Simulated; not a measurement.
Reaction: C2H7N (N-methylmethanamine, SMILES CNC) → C2H6N (SMILES CN[CH2], doublet) + H (doublet) (the C-H bond breaks)
Each species at its own B3LYP-D3(BJ)/def2-TZVP minimum.

Total energies in hartree. UHF or UKS for unpaired electrons; spin-orbit terms are left out. Cores are frozen in correlated methods. No relativity. Where a partner has so few electrons that a lower coupled-cluster level is exact, that level stands in.

| species | HF/cc-pVTZ | CCSD(T)/cc-pVTZ | HF/cc-pVQZ | CCSD(T)/cc-pVQZ | CCSD(T)/cc-pVDZ | CCSDT(Q)/cc-pVDZ |
|---|---|---|---|---|---|---|
| 1: C2H7N (SMILES CNC) | -134.29244 | -134.92647 | -134.30218 | -134.96886 | -134.77584 | -134.77739 |
| 2: C2H6N (SMILES N(C)[CH2], doublet) | -133.66954 | -134.26872 | -133.67944 | -134.31040 | -134.12223 | -134.12388 |
| 3: H (doublet) | -0.49981 | -0.49981 | -0.49995 | -0.49995 | -0.49928 | -0.49928 |

### Question
Work out the bond dissociation energy (enthalpy at 298 K, B3LYP-D3(BJ) rigid-rotor harmonic-oscillator terms) in kJ/mol: take Hartree-Fock from cc-pVQZ, extrapolate the CCSD(T) correlation energy as X^-3 (X = 3, 4), and add CCSDT(Q) - CCSD(T) in cc-pVDZ. The further terms named in the bracket sum to -0.01121 hartree. 1 hartree = 2625.5 kJ/mol.

### Answer

Species 1: correlation (64·(-0.66668) - 27·(-0.63403))/37 = -0.69051; step -0.00155; E1 = -134.30218 + (-0.69051) + (-0.00155) = -134.99424
Species 2: correlation (64·(-0.63096) - 27·(-0.59918))/37 = -0.65415; step -0.00165; E2 = -133.67944 + (-0.65415) + (-0.00165) = -134.33524
Species 3: correlation (64·(0.00000) - 27·(0.00000))/37 = 0.00000; step +0.00000; E3 = -0.49995 + (0.00000) + (+0.00000) = -0.49995
-1·E1 +1·E2 +1·E3 -0.01121 = 0.14784 hartree = 388.1 kJ/mol.
